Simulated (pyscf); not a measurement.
H₃Si–PH₂ + H atom (H•) → H₃Si–PH• + hydrogen (H₂) (hydrogen abstraction; doublet surface; H–P broken, H–H formed). PySCF, gas phase, ωB97X-D3(BJ)/def2-SVP geometries. Rate constants from transition-state theory, ωB97M-D3(BJ)/def2-TZVP energies (ideal gas, 1 atm, RRHO with modes under 100 cm⁻¹ raised to 100, one conformer, R ln 2 for chiral ones without a mode under 150 cm⁻¹; no tunnelling; k counts attack on one of the two equivalent P–H hydrogens, and the full rate constant is twice that), k in cm³ molecule⁻¹ s⁻¹.

```
T (K)  1000/T  log10 k
-----  ------  -------
298     3.354   -12.39
600     1.667   -11.20
900     1.111   -10.69
1200    0.833        ?
```

### Question
Fit an Arrhenius line to the three values, give the activation energy, and predict k at 1200 K.

### Answer
Least squares gives log10 k = -9.90 − 0.75 × 1000/T, so Ea = 0.75 × ln 10 × 1.987 = 3.4 kcal/mol, against an electronic barrier of 2.9. At 1200 K the line gives -10.53; the computed value is -10.38 (ΔG‡ = 27.4 kcal/mol), a factor 1.4 over the line, since the plot is curved. One saddle was located; it need not be the lowest between these sides. The angle at the transferred H is 169°.
